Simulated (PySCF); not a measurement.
Several orderings of computed values.

Species are written as SMILES; each is one conformer at its optimised geometry, gas phase, non-relativistic unless stated; the electronic structure was computed with PySCF and density fitting.

The conformers computed, where there is a choice (atom-mapped SMILES and torsion angles):
- `[CH3:1][O:2][CH2:3][C:4]1=[C:5]([Si@H:6]([F:7])[O:8][CH3:9])[CH2:10]1`: C1–O2–C3–C4 -179°, O2–C3–C4–C5 5°, C4–C5–Si6–F7 140°, C5–Si6–O8–C9 -57°
- `[CH3:1][P@@H:2](=[O:3])[CH2:4][PH:5][CH:6]1[CH2:7][CH2:8][CH2:9]1`: C1–P2–C4–P5 -56°, P2–C4–P5–C6 -79°, C4–P5–C6–C7 -164°
- `[CH3:1][O:2][CH2:3][C@@H:4]([F:5])[C:6]1=[CH:7][C@H:8]1[F:9]`: C1–O2–C3–C4 -179°, O2–C3–C4–F5 84°, C3–C4–C6–C7 -112°
- `[CH2:1]=[CH:2][c:3]1[cH:4][p:5][cH:6][c:7]([C:8]([F:9])([F:10])[F:11])[p:12]1`: C1–C2–C3–C4 -2°, C6–C7–C8–F9 -60°

The conformers of `CCP1(=O)CCPCC1`, `FC(F)[C@]12CO[C@H](C1)C2` and `CP(C)P1CCOCC1` aren't listed.

**Question.** Rank by smallest rotational constant, highest first (GFN2-xTB).
A. `F[C@H](COC)C1=C[C@H]1F`
B. `O=[P@H](C)CPC1CCC1`
C. `F[SiH]` [singlet]
D. `COCC1=C([Si@H](F)OC)C1`
E. `C=Cc1cpcc(C(F)(F)F)p1`

**Answer.** C (15.244 GHz), A (0.707 GHz), B (0.604 GHz), D (0.506 GHz), E (0.368 GHz).

**Question.** By how much do the two ends of that ranking differ?

**Answer.** By 14.876 GHz, between `F[SiH]` [singlet state] and `C=Cc1cpcc(C(F)(F)F)p1`.

**Question.** Rank by HOMO energy, lowest first (PBE0/pcSseg-1 at GFN2-xTB geometries).
A. `CP(C)P1CCOCC1`
B. `COC[C@@H](F)C1=C[C@H]1F`
C. `CCP1(=O)CCPCC1`
D. `FC(F)[C@]12CO[C@H](C1)C2`

**Answer.** B (-7.72 eV), D (-7.29 eV), C (-6.94 eV), A (-6.17 eV).

**Question.** By how much do the two ends of that ranking differ?

**Answer.** By 1.55 eV, between `CP(C)P1CCOCC1` and `COC[C@@H](F)C1=C[C@H]1F`.

**Question.** Rank by HOMO–LUMO gap, highest first (PBE0/pcSseg-1 at GFN2-xTB geometries).
A. `FC(F)[C@]12CO[C@H](C1)C2`
B. `CCP1(=O)CCPCC1`
C. `F[SiH]` [singlet]
D. `C[P@@H](=O)CPC1CCC1`
E. `CP(C)P1CCOCC1`
F. `COCC1=C([Si@H](F)OC)C1`

**Answer.** A (8.68 eV), B (7.71 eV), D (7.43 eV), F (6.67 eV), E (6.34 eV), C (4.35 eV).

**Question.** By how much do the two ends of that ranking differ?

**Answer.** By 4.33 eV, between `FC(F)[C@]12CO[C@H](C1)C2` and `F[SiH]` [singlet state].

**Question.** Rank by dipole moment, highest first (PBE0/pcSseg-1 at GFN2-xTB geometries).
A. `COCC1=C([Si@H](F)OC)C1`
B. `C[P@@H](=O)CPC1CCC1`
C. `F[SiH]` [singlet]
D. `C=Cc1cpcc(C(F)(F)F)p1`
E. `COC[C@@H](F)C1=C[C@H]1F`

**Answer.** A (5.07 D), D (3.20 D), B (2.92 D), C (1.28 D), E (0.55 D).

**Question.** By how much do the two ends of that ranking differ?

**Answer.** By 4.52 D, between `COCC1=C([Si@H](F)OC)C1` and `COC[C@@H](F)C1=C[C@H]1F`.

Run times: 8 timed runs behind this (PBE0/pcSseg-1 NMR shielding; inputs of 3 to 23 atoms) needed 2 s to 3.1 min of wall time each (median 53 s), on one thread of various AMD EPYC and Arm Neoverse processors (where recorded). Some hosts were shared, so the times are rough.
